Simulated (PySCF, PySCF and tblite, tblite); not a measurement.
**C₅H₁₀O: a path driven as ring inversion, and NMR exchange**

Aim: the barrier and rate of ring inversion in C₅H₁₀O (`C1CCOCC1`), and what it does to NMR lines.

Computed with tblite 0.8.0 (tight binding) and PySCF 2.14.0 (DFT, with response routines of our own); each step states its level. Atoms count from 0 throughout.

## 1. The molecule as given

16 atoms, charge 0, multiplicity 1; geometry from: force field or distance geometry start.

Bonds of the start (Å): C0–C1 1.51, C0–C5 1.53, C0–H6 1.09, C0–H7 1.09, C1–C2 1.52, C1–H8 1.10, C1–H9 1.11, C2–H10 1.08, C2–H11 1.10, C2–O3 1.44, C4–C5 1.52, C4–H12 1.09, C4–H13 1.09, C5–H14 1.10, C5–H15 1.09, O3–C4 1.42.

## 2. GFN2-xTB relaxation, start minimum

Job settings and geometry (Å):

```
{"job": {"xc": "GFN2-xTB", "basis": "xTB", "kind": "relax"}, "charge": 0, "multiplicity": 1}
C     -0.665200    -1.031200    -0.181600
C      0.763100    -1.088200     0.302200
C      1.541100     0.158600    -0.087000
O      0.865800     1.340800     0.374500
C     -0.443800     1.467300    -0.162200
C     -1.326700     0.289600     0.225400
H     -1.246900    -1.867900     0.216400
H     -0.683000    -1.113300    -1.269600
H      1.270700    -1.988300    -0.080600
H      0.755900    -1.173500     1.410400
H      2.530500     0.144200     0.349300
H      1.646700     0.222000    -1.176800
H     -0.375400     1.563900    -1.249500
H     -0.867800     2.399100     0.211600
H     -1.456000     0.300800     1.319200
H     -2.316600     0.385200    -0.213200
```

Run with:

```bash
> OMP_NUM_THREADS=1 python ens_run.py task.json out
```

One launch serves the whole session.

The log of the run:

```text
step      E/eV     max force
  0    -540.85788    1.150
  1    -540.89275    0.311
  2    -540.89883    0.293
  3    -540.90916    0.225
  4    -540.91432    0.179
  5    -540.91705    0.110
  6    -540.91824    0.073
  7    -540.91895    0.056
  8    -540.91939    0.040
  9    -540.91973    0.046
 10    -540.92011    0.053
 11    -540.92054    0.054
 12    -540.92097    0.049
 13    -540.92138    0.051
 14    -540.92173    0.044
 15    -540.92203    0.042
 16    -540.92229    0.037
 17    -540.92253    0.042
 18    -540.92281    0.041
 19    -540.92309    0.046
 20    -540.92330    0.035
 21    -540.92342    0.024
 22    -540.92349    0.020
 23    -540.92356    0.022
 24    -540.92363    0.022
 25    -540.92368    0.019
 26    -540.92372    0.015
 27    -540.92375    0.014
 28    -540.92377    0.013
 29    -540.92380    0.018
 30    -540.92384    0.021
 31    -540.92387    0.016
 32    -540.92389    0.009
 33    -540.92390    0.006
 34    -540.92391    0.005
 35    -540.92391    0.004
 36    -540.92392    0.005
 37    -540.92392    0.004
 38    -540.92392    0.002
```

Hardware: 1 thread of Arm Neoverse V2, shared host.

Gain 0.066 eV; displacement 0.05 Å root mean square.

## 3. Relaxed scan, ring torsion 3 driven

Job settings and geometry (Å):

```
{"job": {"xc": "GFN2-xTB", "basis": "xTB", "coordinate": [["t", [2, 3, 4, 5], 1.0]], "kind": "drive"}, "charge": 0, "multiplicity": 1}
C     -0.673559    -1.028353    -0.206557
C      0.753670    -1.093112     0.333738
C      1.512410     0.165988    -0.088125
O      0.872683     1.340556     0.355675
C     -0.432049     1.453259    -0.164696
C     -1.317862     0.278329     0.252258
H     -1.253695    -1.883480     0.145077
H     -0.651540    -1.060049    -1.299200
H      1.272906    -1.975673    -0.042125
H      0.728474    -1.142075     1.423967
H      2.511551     0.188496     0.352353
H      1.606914     0.186695    -1.186436
H     -0.389829     1.508849    -1.265069
H     -0.824061     2.396804     0.221006
H     -1.412681     0.275529     1.339780
H     -2.310931     0.397181    -0.183057
```

The log of the run:

```text
point  coordinate     E/eV
  0     47.600     -540.87894
  1     34.500     -540.77553
  2     21.100     -540.66022
  3      7.400     -540.56436
  4     -6.500     -540.51340
  5    -20.300     -540.51799
  6    -33.500     -540.70610
  7    -46.500     -540.70972
  8    -60.100     -540.70299
```

The highest point is number 4, 8.4 kcal/mol above the first.

## 4. Relaxed scan, ring torsion 0 driven

Job settings and geometry (Å):

```
{"job": {"xc": "GFN2-xTB", "basis": "xTB", "coordinate": [["t", [5, 0, 1, 2], 1.0]], "kind": "drive"}, "charge": 0, "multiplicity": 1}
C     -0.660560    -1.060254    -0.196340
C      0.747835    -0.996561     0.386794
C      1.517967     0.136941    -0.311929
O      0.661224     1.100740    -0.886760
C     -0.415864     1.428397    -0.041531
C     -1.392374     0.246468     0.121912
H     -1.210331    -1.910644     0.208315
H     -0.587731    -1.182452    -1.278601
H      1.272516    -1.941258     0.244516
H      0.681879    -0.805756     1.460038
H      2.201343     0.625915     0.401192
H      2.107628    -0.248351    -1.147066
H     -0.906960     2.284531    -0.507936
H     -0.030665     1.743661     0.940249
H     -1.768680     0.226777     1.145993
H     -2.243893     0.361296    -0.549030
```

The log of the run:

```text
point  coordinate     E/eV
  0    -51.100     -540.67299
  1    -38.200     -540.58982
  2    -24.900     -540.51046
  3    -11.200     -540.47270
  4      2.700     -540.52484
  5     16.300     -540.63126
  6     29.500     -540.76220
  7     42.200     -540.87467
  8     54.400     -540.92263
```

Hardware: 1 thread of Arm Neoverse V2, shared host.

The highest point is number 3, 4.6 kcal/mol above the first.

## 5. Nudged elastic band, leg 1

Job settings and geometry (Å):

```
{"job": {"xc": "GFN2-xTB", "basis": "xTB", "kind": "neb"}, "charge": 0, "multiplicity": 1}
C     -0.673559    -1.028353    -0.206557
C      0.753670    -1.093112     0.333738
C      1.512410     0.165988    -0.088125
O      0.872683     1.340556     0.355675
C     -0.432049     1.453259    -0.164696
C     -1.317862     0.278329     0.252258
H     -1.253695    -1.883480     0.145077
H     -0.651540    -1.060049    -1.299200
H      1.272906    -1.975673    -0.042125
H      0.728474    -1.142075     1.423967
H      2.511551     0.188496     0.352353
H      1.606914     0.186695    -1.186436
H     -0.389829     1.508849    -1.265069
H     -0.824061     2.396804     0.221006
H     -1.412681     0.275529     1.339780
H     -2.310931     0.397181    -0.183057
```

The log of the run:

```text
image   E - E0 / eV
  0       0.0000
  1       0.1573
  2       0.4142
  3       0.2487
  4       0.2217
  5       0.2128
  6       0.2111
```

Hardware: 1 thread of Arm Neoverse V2, shared host.

The highest point is number 2, 9.6 kcal/mol above the first.

## 6. Saddle search, leg 1

Job settings and geometry (Å):

```
{"job": {"xc": "GFN2-xTB", "basis": "xTB", "kind": "saddle"}, "charge": 0, "multiplicity": 1}
C     -0.647887    -1.028706    -0.255937
C      0.732383    -1.055501     0.386286
C      1.568499     0.090063    -0.177444
O      0.885131     1.299135    -0.456500
C     -0.484429     1.488164    -0.144413
C     -1.324445     0.252268     0.213106
H     -1.234150    -1.896819     0.049181
H     -0.555478    -1.037043    -1.343503
H      1.251295    -1.993838     0.187616
H      0.621559    -0.950028     1.467611
H      2.396018     0.322909     0.508360
H      2.007136    -0.225771    -1.134554
H     -0.900931     1.965802    -1.040076
H     -0.547846     2.218066     0.676859
H     -1.452484     0.193868     1.296253
H     -2.314370     0.357429    -0.232846
```

The log of the run:

```text
step      E/eV     max force
  0    -540.50976   0.0230
  1    -540.50969   0.0562
  2    -540.50962   0.0110
  3    -540.50987   0.0212
  4    -540.51001   0.0291
  5    -540.51012   0.0047
  6    -540.51016   0.0137
  7    -540.51018   0.0020
lowest wavenumbers (cm-1): -256.5 31.0 308.7 440.7 459.9 660.7
```

Point group Cs; 1 imaginary mode, 256i cm⁻¹, carried by O3, C4, C2, H13. It was not shown to link both ends.

## 7. Saddle search, leg 1

Job settings and geometry (Å):

```
{"job": {"xc": "GFN2-xTB", "basis": "xTB", "kind": "saddle"}, "charge": 0, "multiplicity": 1}
C     -0.639256    -1.028982    -0.256702
C      0.735919    -1.053319     0.397528
C      1.565473     0.087422    -0.180868
O      0.903163     1.325938    -0.363934
C     -0.485338     1.491601    -0.124840
C     -1.326573     0.249574     0.203674
H     -1.229203    -1.898965     0.036669
H     -0.529226    -1.034218    -1.343717
H      1.257842    -1.991531     0.203365
H      0.625010    -0.940360     1.478594
H      2.437482     0.289765     0.455776
H      1.933558    -0.220200    -1.172132
H     -0.875750     1.956555    -1.040134
H     -0.587954     2.226540     0.686232
H     -1.478700     0.184946     1.283738
H     -2.306447     0.355235    -0.263247
```

The log of the run:

```text
step      E/eV     max force
  0    -540.51340   0.1588
  1    -540.50899   0.1082
  2    -540.50944   0.1003
  3    -540.50992   0.0261
  4    -540.50996   0.0263
  5    -540.50968   0.0935
  6    -540.51009   0.0070
  7    -540.51013   0.0199
  8    -540.51017   0.0014
lowest wavenumbers (cm-1): -256.4 32.1 308.8 440.7 459.9 660.7
```

Point group Cs; 1 imaginary mode, 256i cm⁻¹, carried by O3, C4, C2, H13. It was not shown to link both ends.

## 8. Nudged elastic band, leg 2

Job settings and geometry (Å):

```
{"job": {"xc": "GFN2-xTB", "basis": "xTB", "kind": "neb"}, "charge": 0, "multiplicity": 1}
C     -0.724100    -1.017340    -0.200485
C      0.750786    -1.187388     0.174195
C      1.476621     0.162442     0.005601
O      0.793376     1.013695    -0.883398
C     -0.443581     1.450058    -0.361027
C     -1.222359     0.321278     0.335849
H     -1.314506    -1.841127     0.202050
H     -0.826675    -1.020836    -1.287275
H      1.205165    -1.945879    -0.463640
H      0.839354    -1.518792     1.210129
H      1.586452     0.660995     0.980732
H      2.471198     0.025046    -0.422799
H     -0.995099     1.829363    -1.224483
H     -0.277093     2.283928     0.340102
H     -1.059140     0.356778     1.415105
H     -2.289971     0.442424     0.152671
```

The log of the run:

```text
image   E - E0 / eV
  0       0.0000
  1       0.0054
  2       0.0102
  3       0.0118
  4       0.0084
  5       0.0037
  6      -0.0000
```

Hardware: 1 thread of Arm Neoverse V2, shared host.

The highest point is number 3, 0.3 kcal/mol above the first.

## 9. Saddle search, leg 2

Job settings and geometry (Å):

```
{"job": {"xc": "GFN2-xTB", "basis": "xTB", "kind": "saddle"}, "charge": 0, "multiplicity": 1}
C     -0.692593    -1.040057    -0.204467
C      0.752757    -1.116846     0.287919
C      1.509664     0.155178    -0.152177
O      0.708260     1.014828    -0.926068
C     -0.427682     1.452469    -0.218585
C     -1.320144     0.278997     0.240889
H     -1.266606    -1.881086     0.185345
H     -0.701838    -1.090053    -1.294554
H      1.234542    -2.003522    -0.123747
H      0.764419    -1.200731     1.375812
H      1.879550     0.698872     0.732134
H      2.362675    -0.087800    -0.788240
H     -0.958078     2.110791    -0.908832
H     -0.107518     2.049751     0.650381
H     -1.417198     0.284783     1.328152
H     -2.320210     0.374424    -0.183963
```

The log of the run:

```text
step      E/eV     max force
  0    -540.70101   0.0421
  1    -540.70270   0.0211
  2    -540.70273   0.0051
  3    -540.70273   0.0000
lowest wavenumbers (cm-1): -66.9 248.2 306.6 442.0 490.3 651.0
```

Hardware: 1 thread of Arm Neoverse V2, shared host.

Point group Cs; 1 imaginary mode, 67i cm⁻¹, carried by C2, C4, C5, C1. Steps downhill from it reached both ends.

## 10. Nudged elastic band, leg 3

Job settings and geometry (Å):

```
{"job": {"xc": "GFN2-xTB", "basis": "xTB", "kind": "neb"}, "charge": 0, "multiplicity": 1}
C     -0.660560    -1.060254    -0.196340
C      0.747835    -0.996561     0.386794
C      1.517967     0.136941    -0.311929
O      0.661224     1.100740    -0.886760
C     -0.415864     1.428397    -0.041531
C     -1.392374     0.246468     0.121912
H     -1.210331    -1.910644     0.208315
H     -0.587731    -1.182452    -1.278601
H      1.272516    -1.941258     0.244516
H      0.681879    -0.805756     1.460038
H      2.201343     0.625915     0.401192
H      2.107628    -0.248351    -1.147066
H     -0.906960     2.284531    -0.507936
H     -0.030665     1.743661     0.940249
H     -1.768680     0.226777     1.145993
H     -2.243893     0.361296    -0.549030
```

The log of the run:

```text
image   E - E0 / eV
  0       0.0000
  1       0.0948
  2       0.2347
  3       0.2045
  4       0.0266
  5      -0.1187
  6      -0.2111
```

The highest point is number 2, 5.4 kcal/mol above the first.

## 11. Saddle search, leg 3

Job settings and geometry (Å):

```
{"job": {"xc": "GFN2-xTB", "basis": "xTB", "kind": "saddle"}, "charge": 0, "multiplicity": 1}
C     -0.717905    -1.082146     0.054353
C      0.823640    -1.107440     0.153992
C      1.526812     0.218409    -0.198208
O      0.710483     1.136399    -0.876202
C     -0.402908     1.464749    -0.084581
C     -1.396961     0.303901     0.003985
H     -1.119782    -1.645421     0.897254
H     -1.007975    -1.624325    -0.846492
H      1.187147    -1.885046    -0.517498
H      1.125247    -1.390565     1.163621
H      1.891467     0.689132     0.730644
H      2.382540     0.043342    -0.853277
H     -0.870542     2.334030    -0.552399
H     -0.060121     1.753499     0.922608
H     -2.030518     0.458126     0.878075
H     -2.040622     0.333358    -0.875873
```

The log of the run:

```text
step      E/eV     max force
  0    -540.47808   0.0488
  1    -540.47474   0.0874
  2    -540.47632   0.1571
  3    -540.47596   0.0179
  4    -540.47738   0.0300
  5    -540.47886   0.0352
  6    -540.48041   0.0199
  7    -540.48208   0.0617
  8    -540.48123   0.0081
  9    -540.48227   0.0196
 10    -540.48324   0.0236
 11    -540.48418   0.0132
 12    -540.48519   0.0396
 13    -540.48466   0.0062
 14    -540.48526   0.0130
 15    -540.48582   0.0150
 16    -540.48635   0.0087
 17    -540.48697   0.0243
 18    -540.48663   0.0042
 19    -540.48699   0.0082
 20    -540.48734   0.0094
 21    -540.48769   0.0059
 22    -540.48814   0.0166
 23    -540.48860   0.0203
 24    -540.48908   0.0214
 25    -540.48957   0.0226
 26    -540.49010   0.0110
 27    -540.49077   0.0366
 28    -540.49040   0.0045
 29    -540.49081   0.0124
 30    -540.49123   0.0144
 31    -540.49165   0.0081
 32    -540.49218   0.0226
 33    -540.49188   0.0032
lowest wavenumbers (cm-1): -225.0 23.9 308.5 444.9 459.2 663.7
```

Hardware: 1 thread of Arm Neoverse V2, shared host.

Point group C1; 1 imaginary mode, 225i cm⁻¹, carried by C1, C2, H9, H8. It was not shown to link both ends.

## 12. Saddle search, leg 3

Job settings and geometry (Å):

```
{"job": {"xc": "GFN2-xTB", "basis": "xTB", "kind": "saddle"}, "charge": 0, "multiplicity": 1}
C     -0.717653    -1.080948     0.075066
C      0.827144    -1.113998     0.124259
C      1.529443     0.222598    -0.183799
O      0.721453     1.150634    -0.859054
C     -0.405963     1.467468    -0.082835
C     -1.396713     0.303391    -0.007961
H     -1.096050    -1.606702     0.952116
H     -1.033105    -1.656286    -0.796074
H      1.167397    -1.864238    -0.590129
H      1.150853    -1.440973     1.113618
H      1.879799     0.679750     0.757298
H      2.395599     0.059523    -0.828390
H     -0.872139     2.332258    -0.559794
H     -0.081840     1.758001     0.929662
H     -2.044236     0.460383     0.855771
H     -2.023989     0.329139    -0.899755
```

The log of the run:

```text
step      E/eV     max force
  0    -540.47270   0.0358
  1    -540.47493   0.0619
  2    -540.47684   0.1113
  3    -540.47619   0.0114
  4    -540.47761   0.0286
  5    -540.47678   0.0073
  6    -540.47762   0.0081
  7    -540.47845   0.0128
  8    -540.47929   0.0128
  9    -540.48012   0.0132
 10    -540.48093   0.0132
 11    -540.48172   0.0083
 12    -540.48272   0.0202
 13    -540.48366   0.0236
 14    -540.48453   0.0246
 15    -540.48530   0.0242
 16    -540.48627   0.0235
 17    -540.48695   0.0789
 18    -540.48680   0.0082
 19    -540.48738   0.0245
 20    -540.48706   0.0054
 21    -540.48741   0.0059
 22    -540.48774   0.0099
 23    -540.48808   0.0107
 24    -540.48841   0.0107
 25    -540.48875   0.0112
 26    -540.48909   0.0055
 27    -540.48957   0.0182
 28    -540.49007   0.0218
 29    -540.49060   0.0230
 30    -540.49113   0.0229
 31    -540.49168   0.0114
 32    -540.49231   0.0375
 33    -540.49197   0.0045
 34    -540.49235   0.0120
 35    -540.49271   0.0149
 36    -540.49304   0.0078
 37    -540.49339   0.0235
 38    -540.49320   0.0032
lowest wavenumbers (cm-1): -227.8 39.6 307.6 444.9 459.5 661.0
```

Hardware: 1 thread of Arm Neoverse V2, shared host.

Point group C1; 1 imaginary mode, 228i cm⁻¹, carried by C2, C1, H11, H10. It was not shown to link both ends.

## 13. DFT refinement, start: PBE0-D3(BJ)/def2-SVP

Job settings and geometry (Å):

```
{"job": {"xc": "PBE0", "basis": "def2-SVP", "kind": "refine"}, "charge": 0, "multiplicity": 1}
C     -0.673559    -1.028353    -0.206557
C      0.753670    -1.093112     0.333738
C      1.512410     0.165988    -0.088125
O      0.872683     1.340556     0.355675
C     -0.432049     1.453259    -0.164696
C     -1.317862     0.278329     0.252258
H     -1.253695    -1.883480     0.145077
H     -0.651540    -1.060049    -1.299200
H      1.272906    -1.975673    -0.042125
H      0.728474    -1.142075     1.423967
H      2.511551     0.188496     0.352353
H      1.606914     0.186695    -1.186436
H     -0.389829     1.508849    -1.265069
H     -0.824061     2.396804     0.221006
H     -1.412681     0.275529     1.339780
H     -2.310931     0.397181    -0.183057
```

The log of the run:

```text
step      E/eV     max force
  0     -7381.51386   0.7958
  1     -7381.54606   0.1499
  2     -7381.54705   0.0082
```

It took 26 s on 1 thread of Arm Neoverse V2, shared host; peak memory 0.58 GiB.

The energy fell by 0.033 eV, and the atoms moved 0.03 Å (root mean square).

**DFT refinement, saddle of leg 1: PBE0-D3(BJ)/def2-SVP**

Job settings and geometry (Å):

```
{"job": {"xc": "PBE0", "basis": "def2-SVP", "kind": "refine"}, "charge": 0, "multiplicity": 1}
C     -0.664579    -1.013189    -0.262469
C      0.727847    -1.085907     0.348334
C      1.568964     0.099998    -0.128970
O      0.884952     1.298931    -0.450102
C     -0.497275     1.483199    -0.196782
C     -1.302266     0.264914     0.263878
H     -1.256490    -1.883456     0.024220
H     -0.597346    -0.981152    -1.351821
H      1.237836    -2.009153     0.071435
H      0.632961    -1.067551     1.436607
H      2.328406     0.342277     0.628662
H      2.097653    -0.181480    -1.049835
H     -0.911623     1.851633    -1.144895
H     -0.596073     2.290372     0.543744
H     -1.323853     0.218887     1.355240
H     -2.329112     0.371678    -0.087245
```

The log of the run:

```text
step      E/eV     max force
  0     -7381.05591   0.7555
  1     -7381.08793   0.1454
  2     -7381.08910   0.0189
  3     -7381.08922   0.0554
  4     -7381.08935   0.0186
  5     -7381.08941   0.0095
```

It took 51 s on 1 thread of Arm Neoverse V2, shared host; peak memory 0.61 GiB.

Gain 0.033 eV; displacement 0.03 Å root mean square.

## 14. DFT refinement, minimum 1: PBE0-D3(BJ)/def2-SVP

Job settings and geometry (Å):

```
{"job": {"xc": "PBE0", "basis": "def2-SVP", "kind": "refine"}, "charge": 0, "multiplicity": 1}
C     -0.724100    -1.017340    -0.200485
C      0.750786    -1.187388     0.174195
C      1.476621     0.162442     0.005601
O      0.793376     1.013695    -0.883398
C     -0.443581     1.450058    -0.361027
C     -1.222359     0.321278     0.335849
H     -1.314506    -1.841127     0.202050
H     -0.826675    -1.020836    -1.287275
H      1.205165    -1.945879    -0.463640
H      0.839354    -1.518792     1.210129
H      1.586452     0.660995     0.980732
H      2.471198     0.025046    -0.422799
H     -0.995099     1.829363    -1.224483
H     -0.277093     2.283928     0.340102
H     -1.059140     0.356778     1.415105
H     -2.289971     0.442424     0.152671
```

The log of the run:

```text
step      E/eV     max force
  0     -7381.25348   0.6890
  1     -7381.28214   0.1258
  2     -7381.28312   0.0243
  3     -7381.28340   0.0511
  4     -7381.28356   0.0244
  5     -7381.28361   0.0040
```

Wall time 52 s (1 thread of Arm Neoverse V2, shared host); peak memory 0.61 GiB.

Relaxing gained 0.030 eV and moved the atoms by 0.08 Å on average (rms).

DFT refinement, saddle of leg 2: PBE0-D3(BJ)/def2-SVP:

Job settings and geometry (Å):

```
{"job": {"xc": "PBE0", "basis": "def2-SVP", "kind": "refine"}, "charge": 0, "multiplicity": 1}
C     -0.687968    -1.037559    -0.217619
C      0.746780    -1.108793     0.299957
C      1.512501     0.150934    -0.160025
O      0.706915     1.020895    -0.919563
C     -0.431369     1.450850    -0.210955
C     -1.320366     0.273136     0.244598
H     -1.266005    -1.887589     0.146639
H     -0.678589    -1.067282    -1.308655
H      1.235642    -2.008015    -0.075037
H      0.734422    -1.162356     1.390165
H      1.915053     0.691236     0.711639
H      2.344054    -0.109030    -0.817755
H     -0.964287     2.104497    -0.904068
H     -0.117288     2.049491     0.658959
H     -1.406277     0.267837     1.332794
H     -2.323218     0.371746    -0.171074
```

The log of the run:

```text
step      E/eV     max force
  0     -7381.23242   0.6289
  1     -7381.25763   0.1356
  2     -7381.25809   0.0351
  3     -7381.25830   0.0129
```

It took 35 s on 1 thread of Arm Neoverse V2, shared host; peak memory 0.61 GiB.

The energy fell by 0.026 eV, and the atoms moved 0.03 Å (root mean square).

[end of part 1 of 3]
